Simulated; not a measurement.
**C₂H₄ClNO: a ladder of functionals and wavefunction methods**

How much do the methods differ for C₂H₄ClNO? The plan is to run it at one geometry with functionals of several rungs and with coupled cluster. The yardstick is the atomisation energy at the CCSD(T) limit.

Computed with an electronic-structure code, Gaussian basis. Level: functionals in def2-TZVPP, the program's frozen cores in correlated methods.

The runs, in order: LDA (SPW92), PBE-D4, revPBE-D4, BLYP-D4, r2SCAN-D4, B97M-V, PBE0-D4, B3LYP-D4, r2SCANh-D4, r2SCAN0-D4, HSE06-D4, BHLYP-D4, CAM-B3LYP-D4, LC-ωPBE, ωB97X-V, ωB97M-V, B2PLYP, PBE-QIDH; CCSD(T)/def2-SVP; CCSD(T)/def2-TZVPP; MP2/def2-QZVPP; extrapolation to the limit; RPA on PBE.

**1. The relaxed structure**

All runs share one geometry, relaxed beforehand with PBE0-D4 in a triple-zeta def2 set.

9 atoms, charge 0, spin multiplicity 1.

Atoms are counted from 1 here; the program's logs count them from 0.

Bond lengths: N1–C2 1.249 Å, N1–H6 1.015 Å, C2–Cl3 1.749 Å, C2–C4 1.497 Å, C4–O5 1.390 Å, C4–H7 1.099 Å, C4–H8 1.099 Å, O5–H9 0.968 Å. Angles: C2–N1–H6 114.8°, N1–C2–Cl3 125.0°, N1–C2–C4 121.3°, Cl3–C2–C4 113.7°, C2–C4–O5 111.8°, C2–C4–H7 107.9°, C2–C4–H8 107.9°, O5–C4–H7 111.2°, O5–C4–H8 111.2°, H7–C4–H8 106.8°, C4–O5–H9 106.4°.

**2. LDA**

This LDA is Slater exchange with PW92 correlation.

The input, in.yaml:

```yaml
crystal:
  periodic: [false, false, false]
  atoms:
    - {symbol: N, position_ang: [0.762339, 1.255120, 0.194067]}
    - {symbol: C, position_ang: [0.668604, 0.017348, 0.059657]}
    - {symbol: Cl, position_ang: [2.016491, -1.097016, 0.067600]}
    - {symbol: C, position_ang: [-0.660077, -0.646664, -0.127545]}
    - {symbol: O, position_ang: [-1.701179, 0.274330, -0.127209]}
    - {symbol: H, position_ang: [1.709627, 1.598939, 0.314652]}
    - {symbol: H, position_ang: [-0.783883, -1.385779, 0.675746]}
    - {symbol: H, position_ang: [-0.626866, -1.207604, -1.071551]}
    - {symbol: H, position_ang: [-1.296557, 1.145227, -0.002417]}
basis:
  gaussian: {orbitals: def2-TZVPP}
hamiltonian: {xc: lda}
output: {orbitals: {seedname: orbitals}}
```

The run is started by

```console
dft run in.yaml --threads 2 --pin off --events-out ev --progress --plain --max-ram 4352MiB
```

The runs that follow: PBE-D4 (GGA); revPBE-D4 (GGA); BLYP-D4 (GGA); r2SCAN-D4 (meta-GGA); B97M-V (meta-GGA); B3LYP-D4 (hybrid); r2SCANh-D4 (hybrid); r2SCAN0-D4 (hybrid); HSE06-D4 (hybrid); BHLYP-D4 (hybrid); CAM-B3LYP-D4 (range-separated); LC-ωPBE (range-separated); ωB97X-V (range-separated); ωB97M-V (range-separated); B2PLYP (double hybrid); PBE-QIDH (double hybrid); CCSD(T) in def2-SVP; CCSD(T) in def2-TZVPP; MP2 in def2-QZVPP; RPA on PBE orbitals.

Before running them: what should the planned runs give, taken together? Wanted: atomisation energy, CCSD(T)/CBS; farthest beyond LDA; mean size of error, GGA; mean size of error, meta-GGA; mean size of error, hybrid; mean size of error, range-separated; mean size of error, double hybrid; gap, smallest and largest; T1 diagnostic.

**Answer**, as computed:

| quantity | value |
| --- | --- |
| atomisation energy, CCSD(T)/CBS | 3446.3 kJ/mol |
| functionals within 17.2 kJ/mol (0.5 %) | r2SCAN-D4, B97M-V, B3LYP-D4, CAM-B3LYP-D4, LC-ωPBE, ωB97X-V |
| farthest beyond LDA | BHLYP-D4 (-157.7 kJ/mol) |
| mean size of error, GGA | 76.2 kJ/mol |
| mean size of error, meta-GGA | 13.5 kJ/mol |
| mean size of error, hybrid | 54.8 kJ/mol |
| mean size of error, range-separated | 13.1 kJ/mol |
| mean size of error, double hybrid | 27.5 kJ/mol |
| gap, smallest and largest | 4.57 eV (LDA (SPW92)), 12.67 eV (LC-ωPBE) |
| T1 diagnostic | 0.0120 |
| triples share of the correlation energy | 4.2 % |

What this shows: LDA overbinds by 645.6 kJ/mol (19 %). PBE-D4 is off by +151.4 kJ/mol. Double hybrids carry the basis error of their MP2 part in triple zeta, and no dispersion term here, so their miss is partly the set-up's. The rungs range-separated, meta-GGA miss on average by less than the doubt on the reference (17.2 kJ/mol), so they tie; GGA functionals have the largest mean beyond LDA (76.2 kJ/mol). Misses under about 17.2 kJ/mol are within the doubt on the reference itself, which lacks core-valence correlation, relativity and higher excitations. Hartree-Fock recovers 67 % of the binding; the rest is correlation. CCSD(T) in def2-SVP is off by -211.2 kJ/mol, so the small basis spoils what the method gains. The gap grows from 4.6 to 12.7 eV across the functionals, mostly with the share of exact exchange.

Time and hardware: 22 of the runs behind this (inputs of 9 atoms) needed 1.9 s to 2.9 min of wall time each (median 6.8 s), on 2 threads of Arm Neoverse V2. Among them: BLYP-D4/def2-TZVPP single point, 2.8 s; PBE-D4/def2-TZVPP single point, 3.8 s; CAM-B3LYP-D4/def2-TZVPP single point, 4.5 s; r2SCAN0-D4/def2-TZVPP single point, 7 s; B97M-V/def2-TZVPP single point, 14 s; CCSD(T)/def2-TZVPP single point, 2.9 min. The times give a sense of scale, and aren't a controlled comparison. The hosts were shared, so the times are rough. The program was a development build.
